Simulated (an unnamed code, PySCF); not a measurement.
Molecule: sum formula Si$_{2}$H$_{5}$Cl, net charge 0, singlet state. SMILES: [SiH3][SiH2]Cl
Geometry: optimised at B3LYP-D3(BJ)/def2-TZVP (unnamed code).


Wanted: enthalpy of formation at 298 K (from the atomisation energy, B3LYP-D3(BJ)/def2-TZVP harmonic zero-point and thermal terms from PySCF, and the atoms' enthalpies of formation in the G2/97 table, which holds older values for B and Si; no spin-orbit terms, and no core term in the frozen-core levels), in kJ/mol. Correlated levels leave the core frozen unless marked. Open shells are spin-unrestricted. Spin-orbit coupling is left out. Non-relativistic. The coupled-cluster limit lacks core correlation, which all-electron functionals hold. CBS(X,Y): correlation extrapolated as X^-3; Hartree-Fock from the larger set (for Q and 5 zeta extrapolated as (X+1)exp(-9√X)).

```
level      program  enthalpy of formation at 298 K (kJ/mol)
---------  -------  ---------------------------------------
HF/STO-3G  unnamed                                   -308.3
```

Question: Predict the CCSD(T)/CBS(cc-pV(Q+d)Z,cc-pV(5+d)Z) result (unnamed code).

Answer: -116.1 kJ/mol
